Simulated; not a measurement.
Input (RI-MP2/def2-TZVPPD):
A basis named .json is the Basis Set Exchange file of that set.

Input:
```yaml
crystal:
  periodic: [false, false, false]
  atoms:
    - {symbol: Si, position_ang: [-0.00000000, -0.00000000, 0.00000000]}
    - {symbol: H, position_ang: [0.87559489, 0.85467525, 0.83309847]}
    - {symbol: H, position_ang: [-0.82219976, -0.86546541, 0.87529791]}
    - {symbol: H, position_ang: [-0.88619780, 0.85452031, -0.82197187]}
    - {symbol: H, position_ang: [0.83280267, -0.84373015, -0.88642451]}
basis:
  gaussian:
    orbitals: def2-TZVPPD.json
    fitting: {mean_field: def2-universal-jkfit, correlation: def2-TZVPPD-RIFIT.json}
magnetization: {spin_polarized: true, initial_magnetization: 2}
correlation: {method: mp2, electrons: outside_noble_gas}
```

Output:

```
Functional definition: HF
integrals: 0.03 GiB planned
200 factors; integrals over basis functions are off by at most 1.1e0 eV
295 factors; integrals over basis functions are off by at most 6.8e-1 eV
mean field: 0.16 GiB planned
mean field evaluation 1: about -7914.8556 eV, gradient 1.0e1 eV
mean field evaluation 2: about -7916.1434 eV, gradient 3.9e0 eV
mean field evaluation 4: about -7916.4575 eV, gradient 6.4e-1 eV
mean field evaluation 8: about -7916.4766 eV, gradient 3.2e-1 eV
mean field evaluation 16: about -7916.8701 eV, gradient 1.2e0 eV
mean field evaluation 32: about -7916.6988 eV, gradient 3.8e-3 eV
mean field evaluation 64: about -7916.9191 eV, gradient 3.6e-2 eV
mean field evaluation 96: about -7916.6370 eV, gradient 2.8e0 eV
mean field evaluation 128: about -7916.9192 eV, gradient 1.4e-6 eV
mean field evaluation 160: about -7916.4100 eV, gradient 1.7e0 eV
mean field evaluation 192: about -7915.9963 eV, gradient 2.2e-1 eV
mean field -7916.91922771 eV, -290.9414153376 hartree, gradient 1.5e-8 eV, S^2 2.005923; 19 other end points of the search recorded, 0 dependent functions left out
5 core orbitals not correlated
reference -7916.91922771 eV, -290.9414153376 hartree; 5, 3 occupied and 106, 108 virtual orbitals, 295 factors
second order -3.67649680 eV of doubles, -0.00000000 eV of singles
Total energy: -7920.59572450 eV, -291.0765241029 hartree
```

This state (charge 0, triplet) is run at the relaxed geometry of the species with charge 0 and multiplicity 1, and is a spin state other than that species' own.
